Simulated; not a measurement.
What a change of settings does to a run on Nb

The cell was built from the bcc type and relaxed in the same program; it needn't be a known or the stable phase. The listed cell was then made from it by scaling, straining or moving an atom.

First run: DFT, PBE, all-electron PAW with datasets made for the crystal, scalar-relativistic.

Command: `dft run input.yaml --threads 1 --pin off --max-ram 2048MiB --backend cpu --events-out ev --progress --plain --runs-dir out` The run took about 4.8 s on 1 thread of a shared machine.

```yaml
crystal:
  lattice:
    - [-1.6325457, 1.6325457, 1.6325457]
    - [1.6325457, -1.6325457, 1.6325457]
    - [1.6325457, 1.6325457, -1.6325457]
  atoms:
    - { symbol: Nb, position: [0.0, 0.0, 0.0] }
kpoints:
  mp_grid: { grid: [16, 16, 16] }
scf:
  occupations: { method: fermi_dirac, width: 0.08 }
hamiltonian:
  xc: pbe
  pseudopotentials: { kind: all_electron, datasets: crystal }
output:
  forces: true
  stress: true
  eigenvalues: true
  efg: { contact_densities: true }
```

Result: converged; pressure 7.51 GPa; 6 SCF iterations.

Spin polarisation is left out, and whether a magnetic state lies lower isn't shown here.

The input is then changed:

```diff
@@ -7,5 +7,5 @@
     - { symbol: Nb, position: [0.0, 0.0, 0.0] }
 kpoints:
-  mp_grid: { grid: [16, 16, 16] }
+  mp_grid: { grid: [11, 11, 11] }
 scf:
   occupations: { method: fermi_dirac, width: 0.08 }
```

Q: Predict the outcome of the changed run.

A: It converged; energy at zero smearing +13.6 meV/atom from the first run; pressure 8.29 GPa; 7 SCF iterations.

The results part of its log:

```
SCF 1 converged in 7 iterations: F = -103945.708810 eV  dr2 = 3.93e-10
  Residual-converged pass: ⟨swp⟩=2.9  Hψ=1084  notcnv=0  max |occ|·‖R‖ = 3.7e-6 eV (tolerance 3.7e-6 eV)  dr2=4.18e-10  dr2_onsite=1.46e-10  max |Δocc| = 7.5e-11
  greatest PAW one-centre occupation: 0.996 electrons in one spin orbital (limit 2), on the Nb atom at site 0 (counted from 0), in its partial waves of l = 0
SCF converged after 7 iterations
Free energy (F): -103945.708810 eV
Harris-Foulkes:  -103945.708810 eV  (|F-HF|=2.91e-11)
Internal energy: -103945.672381 eV  (E = F + TS)
E sigma→0 (E₀):  -103945.690595 eV
Entropy (-TS):   -0.036429 eV (-36.429 meV/atom)
Past the cutoff: the bands carry plane waves up to 1.75 times it, of which those up to 1.5 times it add -0.000287 eV an atom, each by itself; the spheres take 0.000156 eV an atom off the energy for waves past 1.75 times it
By the cutoff:   a pressure is off by up to 0.006 GPa (1.2 times the spheres' own share and the shells' term, over an atom's volume, and 0.004 GPa: a bound that held against runs at twice the plane waves)
Past the cutoffs: a stress includes 0.0005 GPa for waves and charges beyond them, in addition to the slope of what the spheres take
In the spheres:  the bands' charges fall short by 1.5e-7 e at most (sound up to 1e-3)
Fermi energy:    20.704025 eV
--- Per-component energies (eV) ---
  The terms above E_closure are by the made datasets' own strengths, without shells solved beside the bands.
--- Forces (eV/Å), atoms counted from 1 ---
  atom   1  Nb     0.00000000    -0.00000000     0.00000000
  max |Σ_I F_I| component: 1.85e-32 eV/Å
--- Stress (GPa, compression-positive) ---
        8.286159      -0.000000       0.000000
        0.000000       8.286159       0.000000
       -0.000000      -0.000000       8.286159
  P = ⅓ Tr σ = 8.2862 GPa (82.862 kbar)
--- PAW observables at the nuclei: V_zz in 10²¹ V/m², potentials from the cell's mean, atoms counted from 1 ---
  atom   1  Nb V_zz =    -0.000000   η = 0.0000   by run symmetry: forbidden
            electrostatic potential = -6146.021036 V   contact ρ = 540987.801991 e/Å³
--- Band table (eV; the first three rows and the last of 56) ---
  k-point 0: bands = ["-33.5739", "-8.8076", "-8.8076", "-8.8076", "14.7586", "21.0759", "21.0759", "21.0759", "24.1013"]
  k-point 1: bands = ["-33.5520", "-8.9372", "-8.8467", "-8.8088", "15.1079", "20.8597", "21.0152", "21.4163", "23.7910"]
  k-point 2: bands = ["-33.4927", "-9.2756", "-8.9503", "-8.8120", "16.0076", "20.3344", "20.7466", "22.4023", "23.4657"]
  k-point 55: bands = ["-33.1022", "-9.8389", "-9.8147", "-9.8147", "16.8888", "16.9512", "25.9258", "25.9258", "26.3968"]
```
